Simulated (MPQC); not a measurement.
**One shape, several levels: BH4Si (SMILES B[SiH2])**

Wanted: a comparison of 4 runs (UHF/STO-3G, UHF/3-21G, UHF/def2-SVP, UPBE0/def2-SVP) of BH4Si. 

Program for the calculation: MPQC 2.3.1.

### 1 Starting point

BH4Si: 6 atoms, total charge 0, spin state doublet. SMILES: `B[SiH2]`. Geometry: a GFN2-xTB relaxation, a rough one for these elements and not checked as a minimum.

Bond lengths: B1–Si2 1.878 Å, B1–H3 1.178 Å, B1–H4 1.178 Å, Si2–H5 1.473 Å, Si2–H6 1.473 Å. Angles: B1–Si2–H5 129.0°, B1–Si2–H6 128.8°, Si2–B1–H3 121.2°, Si2–B1–H4 121.3°, H5–Si2–H6 102.3°, H3–B1–H4 117.5°.

### 2 Energy and gradient at UHF/STO-3G (run 1)

Input file job.in:

```
% emacs should use -*- KeyVal -*- mode
molecule<Molecule>: (
   symmetry = c1
   unit = bohr
   { atoms geometry } = {
      B  [ -0.00697309  -1.95998614   0.21669489 ]
      Si [ 0.00837149   1.56769790  -0.17377921 ]
      H  [ -1.38133311  -2.95602299   1.65596700 ]
      H  [ 1.35578401  -3.25998543  -0.96852243 ]
      H  [ 1.56492000   3.13498005  -1.86716279 ]
      H  [ -1.54075040   3.47331662   1.13678365 ]
   }
)
basis<GaussianBasisSet>: (
   name = "STO-3G"
   molecule = $:molecule
   basisdir = "."
   puream = yes
)
mpqc: (
   checkpoint = no
   savestate = no
   restart = no
   do_energy = yes
   do_gradient = yes
   optimize = no
   mole<UHF>: (
      molecule = $:molecule
      basis = $:basis
      total_charge = 0
      multiplicity = 2
      memory = 1000000000
      print_evals = yes
      print_npa = yes
      maxiter = 120
      value_accuracy = 1e-08
      guess_wavefunction<ExtendedHuckelWfn>: (
         molecule = $:molecule
         total_charge = 0
         multiplicity = 2
         basis<GaussianBasisSet>: (
            name = "STO-3G"
            molecule = $:molecule
         )
      )
   )
)
```

The basis set STO-3G is read from a file made from the Basis Set Exchange's data (not shown).

Run with:

```sh
mpqc job.in > job.out
```

The log of the run:

```text
MPQC: Massively Parallel Quantum Chemistry
                                   Version 2.3.1

  Using IntegralV3 by default for molecular integrals evaluation

  USCF::init: total charge = 0

  alpha = [ 12 ]
  beta  = [ 11 ]

  Molecular formula H4BSi

  The following keywords in "job.in" were ignored:
    mpqc:mole:guess_wavefunction:multiplicity

[... 5 lines left out ...]
    do_energy     = yes
[... 27 lines left out ...]
  iter     5 energy = -312.1962846945 delta = 3.56374e-02
[... 5 lines left out ...]
  iter    11 energy = -312.2131175029 delta = 1.40745e-04
[... 5 lines left out ...]
  iter    17 energy = -312.2131196515 delta = 4.36886e-06
[... 5 lines left out ...]
  iter    23 energy = -312.2131189536 delta = 9.51658e-07
[... 20 lines left out ...]
  Gradient of the MolecularEnergy:
[... 62 lines left out ...]
  UnrestrictedSCF Parameters:
    charge = 0.0000000000
    nalpha = 12
    nbeta = 11
    alpha = [ 12 ]
    beta  = [ 11 ]

                               CPU Wall
mpqc:                         0.13 0.13
  NAO:                        0.00 0.00
  calc:                       0.12 0.12
    compute gradient:         0.05 0.05
      nuc rep:                0.00 0.00
      one electron gradient:  0.00 0.00
      overlap gradient:       0.00 0.00
      two electron gradient:  0.05 0.05
    vector:                   0.07 0.07
      density:                0.00 0.00
      evals:                  0.00 0.00
      extrap:                 0.00 0.00
      fock:                   0.05 0.05
  input:                      0.01 0.01
```

Wall time 0.18 s (1 thread of Arm Neoverse V1, shared host).

### 3 Energy and gradient at UHF/3-21G (run 2)

Input file job.in:

```
% emacs should use -*- KeyVal -*- mode
molecule<Molecule>: (
   symmetry = c1
   unit = angstrom
   { atoms geometry } = {
      B  [ -0.003690    -1.037180     0.114670 ]
      Si [ 0.004430     0.829590    -0.091960 ]
      H  [ -0.730970    -1.564260     0.876300 ]
      H  [ 0.717450    -1.725110    -0.512520 ]
      H  [ 0.828120     1.658960    -0.988060 ]
      H  [ -0.815330     1.838000     0.601560 ]
   }
)
basis<GaussianBasisSet>: (
   name = "3-21G"
   molecule = $:molecule
   basisdir = "."
   puream = yes
)
mpqc: (
   checkpoint = no
   savestate = no
   restart = no
   do_energy = yes
   do_gradient = yes
   optimize = no
   mole<UHF>: (
      molecule = $:molecule
      basis = $:basis
      total_charge = 0
      multiplicity = 2
      memory = 1000000000
      print_evals = yes
      print_npa = yes
      maxiter = 120
      value_accuracy = 1e-08
      guess_wavefunction<UHF>: (
         molecule = $:molecule
         total_charge = 0
         multiplicity = 2
         memory = 1000000000
         value_accuracy = 1e-3
         basis<GaussianBasisSet>: (
            name = "3-21G"
            molecule = $:molecule
         )
      )
   )
)
```

The basis set 3-21G is read from a file made from the Basis Set Exchange's data (not shown).

Run with:

```sh
mpqc job.in > job.out
```

The log of the run:

```text
MPQC: Massively Parallel Quantum Chemistry
                                   Version 2.3.1

  Using IntegralV3 by default for molecular integrals evaluation

      USCF::init: total charge = 0

      alpha = [ 12 ]
      beta  = [ 11 ]

  USCF::init: total charge = 0

  alpha = [ 12 ]
  beta  = [ 11 ]

  Molecular formula H4BSi

[... 32 lines left out ...]
      iter     4 energy = -314.1813920204 delta = 5.36351e-03
[... 19 lines left out ...]
  iter     5 energy = -314.1072211359 delta = 1.01071e-01
[... 9 lines left out ...]
  iter    15 energy = -314.1870024315 delta = 4.62871e-05
[... 9 lines left out ...]
  iter    25 energy = -314.1870027677 delta = 9.94123e-07
[... 24 lines left out ...]
  Gradient of the MolecularEnergy:
[... 62 lines left out ...]
  UnrestrictedSCF Parameters:
    charge = 0.0000000000
    nalpha = 12
    nbeta = 11
    alpha = [ 12 ]
    beta  = [ 11 ]

                               CPU Wall
mpqc:                         0.97 0.97
  NAO:                        0.00 0.00
  calc:                       0.96 0.96
    compute gradient:         0.09 0.09
      nuc rep:                0.00 0.00
      one electron gradient:  0.00 0.00
      overlap gradient:       0.02 0.02
      two electron gradient:  0.07 0.07
    vector:                   0.87 0.88
      density:                0.00 0.00
      evals:                  0.01 0.01
[... 7 lines of this table left out ...]
  input:                      0.01 0.01
```

It took 1.1 s on 1 thread of Arm Neoverse V1, shared host.

Run 3 isn't shown in full; the table further down has it.

### 4 Energy and gradient at UPBE0/def2-SVP (run 4)

Input file run.in:

```
molecule<Molecule>: (
  symmetry = c1
  unit = bohr
  { atoms geometry } = {
    B  [ -0.00697309    -1.95998614     0.21669489 ]
    Si [ 0.00837149     1.56769790    -0.17377921 ]
    H  [ -1.38133311    -2.95602299     1.65596700 ]
    H  [ 1.35578401    -3.25998543    -0.96852243 ]
    H  [ 1.56492000     3.13498005    -1.86716279 ]
    H  [ -1.54075040     3.47331662     1.13678365 ]
  }
)
basis<GaussianBasisSet>: (
  name = "def2-SVP"
  molecule = $:molecule
  basisdir = "."
  puream = yes
)
mpqc: (
  checkpoint = no
  savestate = no
  restart = no
  do_energy = yes
  do_gradient = yes
  optimize = no
  mole<UKS>: (
    molecule = $:molecule
    basis = $:basis
    total_charge = 0
    multiplicity = 2
    memory = 1000000000
    print_evals = yes
    print_npa = yes
    maxiter = 120
    value_accuracy = 1e-08
    functional<SumDenFunctional>: (
      a0 = 0.25
      coefs = [ 0.75 1 ]
      funcs: [ <PBEXFunctional>: () <PBECFunctional>: () ]
    )
    integrator<RadialAngularIntegrator>: ( grid = xfine )
    guess_wavefunction<ExtendedHuckelWfn>: (
      molecule = $:molecule
      total_charge = 0
      multiplicity = 2
      basis<GaussianBasisSet>: (
        name = "STO-3G"
        molecule = $:molecule
      )
    )
  )
)
```

The basis set def2-SVP is read from a file made from the Basis Set Exchange's data (not shown).

Run with:

```sh
mpqc run.in > run.out
```

The log of the run:

```text
MPQC: Massively Parallel Quantum Chemistry
                                   Version 2.3.1

  Using IntegralV3 by default for molecular integrals evaluation

  USCF::init: total charge = 0

  alpha = [ 12 ]
  beta  = [ 11 ]

  Molecular formula H4BSi

  The following keywords in "run.in" were ignored:
    mpqc:mole:guess_wavefunction:multiplicity

[... 5 lines left out ...]
    do_energy     = yes
[... 40 lines left out ...]
  iter     4 energy = -308.7068563032 delta = 2.54954e-01
[... 8 lines left out ...]
  Integrated electron density error = 0.000224358714
[... 9 lines left out ...]
  iter    34 energy = -316.3847796274 delta = 7.26346e-07
[... 4 lines left out ...]
  Integrated electron density error = -0.000000030651
[... 1 line left out ...]
  Integrated electron density error = -0.000000030649
[... 1 line left out ...]
  Integrated electron density error = -0.000000030649
[... 1 line left out ...]
  Integrated electron density error = -0.000000030648
[... 1 line left out ...]
  Integrated electron density error = -0.000000030649
[... 9 lines left out ...]
  Integrated electron density error = -0.000000034760
[... 9 lines left out ...]
  Gradient of the MolecularEnergy:
[... 93 lines left out ...]
  input:                       0.01  0.01
```

Wall time 60 s (1 thread of Arm Neoverse V1, shared host); peak memory 0.33 GiB.

### 5 Overview of the runs

| run | level | starting guess | integration grid | energy (Eh) | ⟨S²⟩ | largest force (eV/Å) | wall time |
| --- | --- | --- | --- | --- | --- | --- | --- |
| 1 | UHF/STO-3G | huckel STO-3G | – | -312.213119 | 0.759 | 2.193 | 0.18 s |
| 2 | UHF/3-21G | 3-21G | – | -314.187003 | 0.759 | 1.796 | 1.1 s |
| 3 | UHF/def2-SVP | STO-2G | – | -315.760285 | 0.761 | 1.778 | 5.4 s |
| 4 | UPBE0/def2-SVP | huckel STO-3G | xfine | -316.384780 | 0.754 | 0.908 | 60 s |

### 6 Summary of results

| quantity | value |
| --- | --- |
| run 4: total energy | -316.38478 Eh |
| run 4: ⟨S²⟩ | 0.754 |
| run 4: largest force on an atom | 0.908 eV/Å |

**Reading.** All runs together took 67 s, the longest 60 s.
